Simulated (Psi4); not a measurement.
# C2H3Si (SMILES C#C[SiH2]) at UBLYP/6-311+G(d,p) (density fitting), part 2 of 2

Psi4 1.11.

**3. The charge distribution at UBLYP/6-311+G(d,p) (density fitting, IEF-PCM benzene)**

File c2h3si.xyz:

```xyz
6
C2H3Si
C      1.019700    -1.302300     0.535000
C      0.376000    -0.354500     0.145700
Si    -0.444500     1.136900    -0.449500
H      1.575400    -2.144400     0.879400
H     -1.137600     0.894600    -1.738800
H     -1.346900     1.705600     0.581800
```

File calc.py:

```python
import psi4

psi4.set_memory('1600 MB')
psi4.set_num_threads(1)
psi4.core.set_output_file('output.dat', False)

with open('c2h3si.xyz') as f:
    atoms = ''.join(f.readlines()[2:])
mol = psi4.geometry('0 2\n' + atoms + 'symmetry c1')

psi4.set_options({
    'reference': 'uks',
    'scf_type': 'disk_df',
    'pcm': True,
})
psi4.pcm_helper("""
  Units = Angstrom
  Medium {
    SolverType = IEFPCM
    Solvent = Benzene
  }
  Cavity {
    Type = GePol
    RadiiSet = UFF
    Scaling = False
    Area = 0.3
    Mode = Implicit
  }
""")

energy_value, wavefunction = psi4.energy("blyp/6-311+G**", molecule=mol, return_wfn=True)
psi4.oeprop(wavefunction, "NO_OCCUPATIONS", "MAYER_INDICES", "MULTIPOLE(3)")
print('E =', round(energy_value, 9))
```

Launch:

```
$ python calc.py
```

output.dat:

```text
PCM or DDX continuum solvation does not make use of molecular symmetry: further calculations in C1 point group.

   => Loading Basis Set <=

    Name: 6-311+G**
    Role: ORBITAL
    Keyword: BASIS

         ---------------------------------------------------------
                                   SCF
                              UKS Reference
                        1 Threads,   1525 MiB Core
         ---------------------------------------------------------

  ==> Geometry <==

    Molecular point group: c1
    Full point group: C1

    Geometry (in Angstrom), charge = 0, multiplicity = 2:

       Center              X                  Y                   Z               Mass
    ------------   -----------------  -----------------  -----------------  -----------------
         C            0.957946952426    -1.527475345263     0.620217572368    12.000000000000
         C            0.314246952426    -0.579675345263     0.230917572368    12.000000000000
         SI          -0.506253047574     0.911724654737    -0.364282427632    27.976926534650
         H            1.513646952426    -2.369575345263     0.964617572368     1.007825032230
         H           -1.199353047574     0.669424654737    -1.653582427632     1.007825032230
         H           -1.408653047574     1.480424654737     0.667017572368     1.007825032230

  Running in c1 symmetry.

  Rotational constants: A =      4.48853  B =      0.17067  C =      0.16665 [cm^-1]
  Rotational constants: A = 134562.59856  B =   5116.50038  C =   4996.18529 [MHz]
  Nuclear repulsion =   75.762560947667225

  Charge       = 0
  Multiplicity = 2
  Electrons    = 29
  Nalpha       = 15
  Nbeta        = 14

  ==> Algorithm <==

  SCF Algorithm Type is DISK_DF.
  DIIS enabled.
  MOM disabled.
  Fractional occupation disabled.
  Guess Type is SAD.
  Energy threshold   = 1.00e-06
  Density threshold  = 1.00e-06
  Integral threshold = 1.00e-12

  ==> Primary Basis <==

  Basis Set: 6-311+G**
    Blend: 6-311+G**
    Number of shells: 46
    Number of basis functions: 92
    Number of Cartesian functions: 95
    Spherical Harmonics?: true
    Max angular momentum: 2

  ==> DFT Potential <==

   => LibXC <=

    Version 7.1.2

   => Composite Functional: BLYP <=

    BLYP GGA Exchange-Correlation Functional

    Deriv               =              1
    GGA                 =           TRUE
    Meta                =          FALSE

    Exchange Hybrid     =          FALSE
    MP2 Hybrid          =          FALSE

   => Exchange Functionals <=

    1.0000     XC_GGA_X_B88

   => Correlation Functionals <=

    1.0000     XC_GGA_C_LYP

   => LibXC Density Thresholds  <==

    XC_GGA_C_LYP:  1.00E-14
    XC_GGA_X_B88:  1.00E-15

   => Molecular Quadrature <=

    Radial Scheme          =       TREUTLER
    Pruning Scheme         =           NONE
    Nuclear Scheme         =       TREUTLER

    Blocking Scheme        =         OCTREE
    BS radius alpha        =              1
    Pruning alpha          =              1
    Radial Points          =             75
    Spherical Points       =            302
    Total Points           =         131775
    Total Blocks           =           1044
    Max Points             =            256
    Max Functions          =             91
    Weights Tolerance      =       1.00E-15

   => Loading Basis Set <=

    Name: (6-311+G** AUX)
    Role: JKFIT
    Keyword: DF_BASIS_SCF

  **PSI4:PCMSOLVER Interface Active**

-----------------------------------------------------------------------
   PCMSolver: An Open Source API for the Polarizable Continuum Model
                   PCMSolver undefined+0c386ac

 Source repository:
 Documentation:
 PCMSolver initialized on: Tuesday, 08 December 2026 08:20 PM
-----------------------------------------------------------------------

~~~~~~~~~~ PCMSolver ~~~~~~~~~~
Using CODATA 2010 set of constants.
Input parsing done API-side
========== Cavity
Atomic radii set:
Cavity type: GePol
Average tesserae area = 0.3 Ang^2
Solvent probe radius = 2.63 Ang
Number of spheres = 6 [initial = 6; added = 0]
Number of finite elements = 400 (0 pruned)
Number of irreducible finite elements = 400
============ Spheres list (in Angstrom)
 Sphere   on   Radius   Alpha       X            Y            Z
-------- ---- -------- ------- -----------  -----------  -----------
   1      C    1.9255   1.00     0.957947     -1.527475     0.620218
   2      C    1.9255   1.00     0.314247     -0.579675     0.230918
   3      Si    2.1475   1.00     -0.506253     0.911725     -0.364282
   4      H    1.4430   1.00     1.513647     -2.369575     0.964618
   5      H    1.4430   1.00     -1.199353     0.669425     -1.653582
   6      H    1.4430   1.00     -1.408653     1.480425     0.667018
========== Static solver
Solver Type: IEFPCM, isotropic
PCM matrix hermitivitized
============ Medium
Medium initialized from solvent built-in data.
Solvent name:          Benzene
Static  permittivity = 2.25
Optical permittivity = 2.24
Solvent radius =       2.63 Ang
.... Inside
Green's function type: vacuum
.... Outside
Green's function type: uniform dielectric
Permittivity = 2.247

  ==> Integral Setup <==

  ==> DiskDFJK: Density-Fitted J/K Matrices <==

    J tasked:                  Yes
    K tasked:                   No
    wK tasked:                  No
    Integrals threads:           1
    Memory [MiB]:              861
    Algorithm:                Core
    Integral Cache:           NONE
    Schwarz Cutoff:          1E-12
    Fitting Condition:       1E-10

   => Auxiliary Basis Set <=

  Basis Set: (6-311+G** AUX)
    Blend: HEAVY-AUG-CC-PVTZ-JKFIT
    Number of shells: 132
    Number of basis functions: 444
    Number of Cartesian functions: 547
    Spherical Harmonics?: true
    Max angular momentum: 4

  Cached 100.0% of DFT collocation blocks in 0.276 [GiB].

  Minimum eigenvalue in the overlap matrix is 2.1106271355E-05.
  Reciprocal condition number of the overlap matrix is 3.1418358357E-06.
    Using symmetric orthogonalization.

  ==> Pre-Iterations <==

  SCF Guess: Superposition of Atomic Densities via on-the-fly atomic UHF (no occupation information).

   -------------------------
    Irrep   Nso     Nmo
   -------------------------
     A         92      92
   -------------------------
    Total      92      92
   -------------------------

  ==> Iterations <==

                           Total Energy        Delta E     RMS |[F,P]|

   @DF-UKS iter SAD:  -366.75881949825856   -3.66759e+02   0.00000e+00
   @DF-UKS iter   1:  -366.84839261508938   -8.95731e-02   1.05873e-02 DIIS/ADIIS
   @DF-UKS iter   2:  -364.31581205435435    2.53258e+00   1.98122e-02 DIIS/ADIIS
   @DF-UKS iter   3:  -367.34082870521348   -3.02502e+00   3.00926e-03 DIIS/ADIIS
   @DF-UKS iter   4:  -367.27405973686189    6.67690e-02   4.89174e-03 DIIS/ADIIS
   @DF-UKS iter   5:  -367.38369030448666   -1.09631e-01   1.26343e-03 DIIS/ADIIS
   @DF-UKS iter   6:  -367.39022837296858   -6.53807e-03   1.12441e-04 DIIS/ADIIS
   @DF-UKS iter   7:  -367.39029909791901   -7.07250e-05   3.80226e-05 DIIS
   @DF-UKS iter   8:  -367.39030777680745   -8.67889e-06   7.07540e-06 DIIS
   @DF-UKS iter   9:  -367.39030819782255   -4.21015e-07   2.05674e-06 DIIS
   @DF-UKS iter  10:  -367.39030825064532   -5.28228e-08   8.63431e-07 DIIS
  Energy and wave function converged.

  ==> Post-Iterations <==

   Electrons on quadrature grid:
      Nalpha   =   14.9999989814 ; deviation = -1.019e-06
      Nbeta    =   14.0000007635 ; deviation = 7.635e-07
      Ntotal   =   28.9999997448 ; deviation = -2.552e-07

   @Spin Contamination Metric:   3.048596894E-03
   @S^2 Expected:                7.500000000E-01
   @S^2 Observed:                7.530485969E-01
   @S   Expected:                5.000000000E-01
   @S   Observed:                5.000000000E-01

    Orbital Energies [Eh]
    ---------------------

    Alpha Occupied:

       1A    -65.459843     2A     -9.917608     3A     -9.903364
       4A     -5.063544     5A     -3.484331     6A     -3.480262
       7A     -3.479189     8A     -0.682287     9A     -0.522811
      10A     -0.469952    11A     -0.357610    12A     -0.326307
      13A     -0.275800    14A     -0.258554    15A     -0.178476

    Alpha Virtual:

      16A     -0.035587    17A     -0.021446    18A     -0.007057
      19A      0.004873    20A      0.017670    21A      0.031408
      22A      0.038055    23A      0.061092    24A      0.061295
      25A      0.075912    26A      0.082402    27A      0.085291
      28A      0.110301    29A      0.136417    30A      0.136573
      31A      0.141691    32A      0.177315    33A      0.192776
      34A      0.246929    35A      0.260224    36A      0.300912
      37A      0.340522    38A      0.350871    39A      0.379774
      40A      0.485592    41A      0.498587    42A      0.507162
      43A      0.526394    44A      0.534290    45A      0.627766
      46A      0.656574    47A      0.658687    48A      0.668455
      49A      0.690763    50A      0.777410    51A      0.786507
      52A      0.803202    53A      1.036994    54A      1.057274
      55A      1.089184    56A      1.115688    57A      1.124985
      58A      1.142887    59A      1.177500    60A      1.180816
      61A      1.289263    62A      1.312947    63A      1.381692
      64A      1.447467    65A      1.495407    66A      1.510554
      67A      1.538354    68A      1.632255    69A      1.640172
      70A      1.787194    71A      1.880430    72A      2.023026
      73A      2.262057    74A      2.271847    75A      2.414352
      76A      2.513970    77A      2.547827    78A      2.556310
      79A      2.640885    80A      2.645987    81A      2.889347
      82A      2.893465    83A      3.094533    84A      3.257987
      85A      3.416530    86A      5.582206    87A     11.101874
      88A     11.208952    89A     11.283687    90A     23.137826
      91A     24.650735    92A    140.410678

    Beta Occupied:

       1A    -65.456992     2A     -9.915243     3A     -9.903837
       4A     -5.060608     5A     -3.478226     6A     -3.477114
       7A     -3.477067     8A     -0.678808     9A     -0.515176
      10A     -0.463871    11A     -0.352871    12A     -0.321103
      13A     -0.266924    14A     -0.256796

    Beta Virtual:

      15A     -0.130971    16A     -0.032133    17A     -0.011415
      18A     -0.003371    19A      0.009495    20A      0.019311
      21A      0.032009    22A      0.045791    23A      0.066760
      24A      0.067186    25A      0.079089    26A      0.090898
      27A      0.094835    28A      0.114022    29A      0.136803
      30A      0.137951    31A      0.145144    32A      0.178537
      33A      0.195835    34A      0.249393    35A      0.280806
      36A      0.305138    37A      0.347872    38A      0.358454
      39A      0.385100    40A      0.499396    41A      0.510498
      42A      0.518251    43A      0.536323    44A      0.548533
      45A      0.636699    46A      0.660480    47A      0.668124
      48A      0.683141    49A      0.705076    50A      0.788269
      51A      0.796483    52A      0.807161    53A      1.044152
      54A      1.063579    55A      1.093579    56A      1.121285
      57A      1.128604    58A      1.152650    59A      1.185771
      60A      1.203325    61A      1.300594    62A      1.320702
      63A      1.388721    64A      1.457856    65A      1.500622
      66A      1.515366    67A      1.544575    68A      1.637275
      69A      1.642021    70A      1.789873    71A      1.886783
      72A      2.030338    73A      2.268512    74A      2.273845
      75A      2.416402    76A      2.521394    77A      2.550859
      78A      2.562519    79A      2.647873    80A      2.649613
      81A      2.892875    82A      2.893940    83A      3.096446
      84A      3.260934    85A      3.419741    86A      5.591069
      87A     11.114889    88A     11.212410    89A     11.287406
      90A     23.138720    91A     24.652576    92A    140.414141

    Final Occupation by Irrep:
              A
    DOCC [    14 ]
    SOCC [     1 ]
    NA   [    15 ]
    NB   [    14 ]

  @DF-UKS Final Energy:  -367.39030825064532

   => Energetics <=

    Nuclear Repulsion Energy =             75.7625609476672253
    One-Electron Energy =                -655.3026003645303490
    Two-Electron Energy =                 244.9270178931906230
    DFT Exchange-Correlation Energy =     -32.7756171172972373
    Empirical Dispersion Energy =           0.0000000000000000
    VV10 Nonlocal Energy =                  0.0000000000000000
    PCM Polarization Energy =              -0.0016696096755499
    Total Energy =                       -367.3903082506453188

  UHF NO Occupations:
  HONO-2 :   13  A 1.9998001
  HONO-1 :   14  A 1.9989244
  HONO-0 :   15  A 1.0000000
  LUNO+0 :   16  A 0.0010756
  LUNO+1 :   17  A 0.0001999
  LUNO+2 :   18  A 0.0000885
  LUNO+3 :   19  A 0.0000742

Computation Completed

Properties will be evaluated at   0.000000,   0.000000,   0.000000 [a0]

Properties computed using the SCF density matrix

 Multipole Moments:

 ------------------------------------------------------------------------------------
     Multipole            Electronic (a.u.)      Nuclear  (a.u.)        Total (a.u.)
 ------------------------------------------------------------------------------------

 L = 1.  Multiply by 2.5417464519 to convert [e a0] to [Debye]
 Dipole X            :          1.1585537           -1.0369653            0.1215884
 Dipole Y            :          0.1032551           -0.1861097           -0.0828546
 Dipole Z            :          0.0684561           -0.0285167            0.0399394
 Magnitude           :                                                    0.1524592

 ------------------------------------------------------------------------------------

	total time  =         12 seconds =       0.20 minutes

Properties will be evaluated at   0.000000,   0.000000,   0.000000 [a0]
OEProp: No title given, name of density matrix used for the following properties is 'SCF alpha density'

 Multipole Moments:

 ------------------------------------------------------------------------------------
     Multipole            Electronic (a.u.)      Nuclear  (a.u.)        Total (a.u.)
 ------------------------------------------------------------------------------------

 L = 1.  Multiply by 2.5417464519 to convert [e a0] to [Debye]
 Dipole X            :          1.1585537           -1.0369653            0.1215884
 Dipole Y            :          0.1032551           -0.1861097           -0.0828546
 Dipole Z            :          0.0684561           -0.0285167            0.0399394
 Magnitude           :                                                    0.1524592

 L = 2.  Multiply by 1.3450342976 to convert [e a0^2] to [Debye ang]
 Quadrupole XX       :        -74.1500296           54.9960031          -19.1540264
 Quadrupole XY       :         79.1587042          -81.4534121           -2.2947079
 Quadrupole XZ       :        -31.5260193           32.4459613            0.9199420
 Quadrupole YY       :       -145.3600870          128.2272472          -17.1328398
 Quadrupole YZ       :         46.9898066          -48.3604778           -1.3706712
 Quadrupole ZZ       :        -50.5960570           30.6951397          -19.9009174
 Traceless XX        :         15.8853616          -16.3101269           -0.4247652
 Traceless YY        :        -55.3246958           56.9211172            1.5964214
 Traceless ZZ        :         39.4393342          -40.6109903           -1.1716562

 L = 3.  Multiply by 0.7117614979 to convert [e a0^3] to [Debye ang^2]
 Octupole XXX        :        -11.7539850           17.4896516            5.7356665
 Octupole XXY        :         40.3303226          -47.3112605           -6.9809379
 Octupole XXZ        :        -20.2211926           22.9421700            2.7209774
 Octupole XYY        :        -76.8365813           87.9084799           11.0718986
 Octupole XYZ        :         42.2410379          -46.3392679           -4.0982300
 Octupole XZZ        :         10.5995048           -7.6037593            2.9957455
 Octupole YYY        :        130.9394182         -146.4537061          -15.5142879
 Octupole YYZ        :        -67.6810708           74.5408887            6.8598178
 Octupole YZZ        :          9.5199131          -11.6938323           -2.1739191
 Octupole ZZZ        :         17.6880422          -16.8609756            0.8270666

 ------------------------------------------------------------------------------------

  Mayer Bond Indices:

  Total Bond Index:
  Irrep: 1 Size: 6 x 6

                 1                   2                   3                   4                   5

    1     0.00000000000000     2.69035345812558     0.17280320366926     0.88636826323368     0.01354492764979
    2     2.69035345812558     0.00000000000000     0.92684407657884     0.08769221460560    -0.00979392361111
    3     0.17280320366926     0.92684407657884     0.00000000000000     0.00335138810863     0.93015618126429
    4     0.88636826323368     0.08769221460560     0.00335138810863     0.00000000000000     0.00052293750075
    5     0.01354492764979    -0.00979392361111     0.93015618126429     0.00052293750075     0.00000000000000
    6     0.01354750232349    -0.00979207195717     0.93014988502033     0.00052288403542     0.01113766627517

                 6

    1     0.01354750232349
    2    -0.00979207195717
    3     0.93014988502033
    4     0.00052288403542
    5     0.01113766627517
    6     0.00000000000000

  Alpha Contribution:
  Irrep: 1 Size: 6 x 6

                 1                   2                   3                   4                   5

    1     0.00000000000000     1.33188115508477     0.11823266488512     0.44105101629528     0.00905160607141
    2     1.33188115508477     0.00000000000000     0.40288668441131     0.04562628933885    -0.00830435208083
    3     0.11823266488512     0.40288668441131     0.00000000000000     0.00193793940824     0.46265464664589
    4     0.44105101629528     0.04562628933885     0.00193793940824     0.00000000000000     0.00026957091670
    5     0.00905160607141    -0.00830435208083     0.46265464664589     0.00026957091670     0.00000000000000
    6     0.00905273210765    -0.00830328474630     0.46265118060536     0.00026954055500     0.00326098121572

                 6

    1     0.00905273210765
    2    -0.00830328474630
    3     0.46265118060536
    4     0.00026954055500
    5     0.00326098121572
    6     0.00000000000000

  Beta Contribution:
  Irrep: 1 Size: 6 x 6

                 1                   2                   3                   4                   5

    1     0.00000000000000     1.35847230304082     0.05457053878414     0.44531724693840     0.00449332157838
    2     1.35847230304082     0.00000000000000     0.52395739216753     0.04206592526675    -0.00148957153028
    3     0.05457053878414     0.52395739216753     0.00000000000000     0.00141344870039     0.46750153461840
    4     0.44531724693840     0.04206592526675     0.00141344870039     0.00000000000000     0.00025336658405
    5     0.00449332157838    -0.00148957153028     0.46750153461840     0.00025336658405     0.00000000000000
    6     0.00449477021583    -0.00148878721087     0.46749870441497     0.00025334348042     0.00787668505946

                 6

    1     0.00449477021583
    2    -0.00148878721087
    3     0.46749870441497
    4     0.00025334348042
    5     0.00787668505946
    6     0.00000000000000

  Atomic Valences:

 #  #
 Irrep: 1
      1:    3.776617355001795
      2:    3.685303753741740
      3:    2.963304734641345
      4:    0.978457687484077
      5:    0.945567789078887
      6:    0.945565865697246

  Natural Orbital Occupations:

  Alpha Occupations:
  HONO-2 :   13  A    1.000
  HONO-1 :   14  A    1.000
  HONO-0 :   15  A    1.000
  LUNO+0 :   16  A    0.000
  LUNO+1 :   17  A    0.000
  LUNO+2 :   18  A    0.000
  LUNO+3 :   19  A    0.000

  Beta Occupations:
  HONO-2 :   12  A    1.000
  HONO-1 :   13  A    1.000
  HONO-0 :   14  A    1.000
  LUNO+0 :   15  A    0.000
  LUNO+1 :   16  A    0.000
  LUNO+2 :   17  A    0.000
  LUNO+3 :   18  A    0.000

  Total Occupations:
  HONO-2 :   12  A    2.000
  HONO-1 :   13  A    2.000
  HONO-0 :   14  A    2.000
  LUNO+0 :   15  A    1.000
  LUNO+1 :   16  A    0.000
  LUNO+2 :   17  A    0.000
  LUNO+3 :   18  A    0.000
```

On the terminal:

```text
E = -367.390308251
```

Run time: 14 s. Hardware: 1 thread of AMD EPYC 7R43 (Zen 3), shared host; peak memory 0.51 GiB.

**4. What came out**

This closing draws on all 2 parts.

Level: UBLYP/6-311+G** (density fitting).

| quantity | value |
| --- | --- |
| gas phase: total energy | -367.38872 Eh |
| gas phase: dipole moment | 0.43 D |
| gas phase: HOMO energy (highest over α and β) | -4.94 eV |
| gas phase: LUMO energy (lowest over α and β) | -3.66 eV |
| gas phase: ⟨S²⟩ | 0.753 |
| IEF-PCM, benzene: total energy | -367.39031 Eh |
| IEF-PCM, benzene: dipole moment | 0.39 D |
| IEF-PCM, benzene: HOMO energy (highest over α and β) | -4.86 eV |
| IEF-PCM, benzene: LUMO energy (lowest over α and β) | -3.56 eV |
| IEF-PCM, benzene: solvent term in the energy | -4.4 kJ/mol |
| IEF-PCM, benzene: ⟨S²⟩ | 0.753 |
| energy change from gas to solvent at fixed shape | -0.043 eV |

In words: The solvent model (IEF-PCM, benzene) lowers the energy by 0.04 eV (−1.0 kcal/mol) at the same shape. It holds the electrostatic part alone, without cavity or dispersion terms.
